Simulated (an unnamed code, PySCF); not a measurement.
Noncovalent pair: CH4 (SMILES C) (first 5 atoms) with C2H4 (SMILES C=C); geometry from B3LYP-D3(BJ)/def2-TZVP, rigid monomers moved along the line of their centres of mass till H2···C6 is 4.14 Å.
(charge 0, multiplicity 1):
```csv
atom,x (Å),y (Å),z (Å)
C,0.0112,-0.0139,-0.4492
H,0.5747,0.1408,0.4694
H,0.5880,0.3476,-1.2996
H,-0.1927,-1.0766,-0.5752
H,-0.9306,0.5309,-0.3922
C,-0.5269,0.0265,4.4543
C,0.4988,0.0118,5.2923
H,-0.9172,-0.8830,4.0143
H,-1.0176,0.9494,4.1699
H,0.8897,0.9222,5.7305
H,0.9902,-0.9114,5.5751
```

Counterpoise-corrected where a basis set is named; no monomer relaxation.

Correlated levels freeze the cores. CBS(a, b) extrapolates the correlation energy as X⁻³ and adds the Hartree–Fock energy of set b.

Run with the unnamed code; PySCF for the dispersion terms.

PBE/def2-TZVPPD gives -5.0 meV for the interaction energy.

Question: Where do these levels fall relative to PBE: PBE-D3(BJ)/def2-TZVPPD, r2SCAN/def2-TZVPPD, B3LYP/def2-TZVPPD, wB97M-V/def2-TZVPPD, MP2/CBS(aug-cc-pVDZ, aug-cc-pVTZ), MP2/CBS(aug-cc-pVDZ, aug-cc-pVTZ) + ΔCCSD(T)/aug-cc-pVDZ.

Answer: PBE-D3(BJ)/def2-TZVPPD -7.0; r2SCAN/def2-TZVPPD 1.4; B3LYP/def2-TZVPPD 6.7; wB97M-V/def2-TZVPPD -3.6; MP2/CBS(aug-cc-pVDZ, aug-cc-pVTZ) -4.0; MP2/CBS(aug-cc-pVDZ, aug-cc-pVTZ) + ΔCCSD(T)/aug-cc-pVDZ -3.7 meV. 2 of 6 lie above PBE; the widest gap is to PBE-D3(BJ)/def2-TZVPPD.
